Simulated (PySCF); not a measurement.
## Spin-rotation constants: SMILES [H]/P=C(/C)CC, C4H9P

Geometry:
```csv
atom,x (Å),y (Å),z (Å)
C1,-1.649,-0.684,0.439
C2,-0.867,0.042,-0.655
C3,0.440,0.611,-0.178
C4,1.511,-0.388,0.148
P5,0.783,2.248,0.031
H6,-2.581,-1.107,0.035
H7,-1.912,0.009,1.253
H8,-1.073,-1.514,0.877
H9,-0.662,-0.664,-1.481
H10,-1.491,0.847,-1.074
H11,1.739,-1.008,-0.737
H12,2.441,0.091,0.485
H13,1.179,-1.082,0.939
H14,-0.490,2.758,-0.398
```

Method: GIAO B3LYP/pcSseg-1 magnetisability, rotational g tensor and spin-rotation constants, non-relativistic, gas phase in PySCF. Geometry: PBE0-D3(BJ)/def2-SVP.

(1) Give the nuclear spin-rotation constants along the inertial axes (H = +C I·J) beside the isotropic shieldings.

(2) How do the rotational constants and the g tensor change when H6, H7, H8, H9, H10, H11, H12, H13, H14 are replaced by deuterium?

Answers

(1) Rotational constants 5.8258, 2.5889, 2.0106 GHz. A star marks the isotopologue with that one atom substituted, in its own axes.
| atom | isotope | Caa (kHz) | Cbb (kHz) | Ccc (kHz) | mean (kHz) | σ (ppm) |
| --- | --- | --- | --- | --- | --- | --- |
| P5 | 31P | 10.956 | 7.625 | 3.265 | 7.282 | 90.1 |
| H6 | 1H | -0.091 | -0.214 | -0.188 | -0.164 | 30.1 |
| H7 | 1H | -0.540 | -0.205 | -0.050 | -0.265 | 30.5 |
| H8 | 1H | -0.536 | -0.006 | -0.191 | -0.244 | 30.0 |
| H9 | 1H | -0.473 | -0.199 | -0.026 | -0.233 | 28.9 |
| H10 | 1H | -0.570 | 0.086 | -0.189 | -0.225 | 28.4 |
| H11 | 1H | -0.582 | -0.174 | -0.032 | -0.263 | 29.5 |
| H12 | 1H | -0.020 | -0.162 | -0.203 | -0.128 | 28.7 |
| H13 | 1H | -0.236 | -0.235 | -0.083 | -0.185 | 28.9 |
| H14 | 1H | -0.463 | 0.162 | -0.189 | -0.163 | 25.6 |
| C1 | 13C* | 0.872 | 0.429 | 0.283 | 0.528 | 160.9 |
| C2 | 13C* | 1.086 | 0.513 | 0.428 | 0.676 | 130.8 |
| C3 | 13C* | 2.878 | 2.018 | 0.386 | 1.760 | -57.7 |
| C4 | 13C* | 1.109 | 0.378 | 0.327 | 0.605 | 151.4 |

For the geometry as given, no vibrational averaging.

(2) Constants 4.3686, 2.2178, 1.6932 GHz; g -0.0288, -0.0215, -0.0065, against -0.0385, -0.0247, -0.0074 before.

Cost: the PySCF run behind this (14 atoms in its input) took 24 s of wall time on one thread of Arm Neoverse N1, with a peak memory of 0.71 GiB. The host was shared with other jobs.
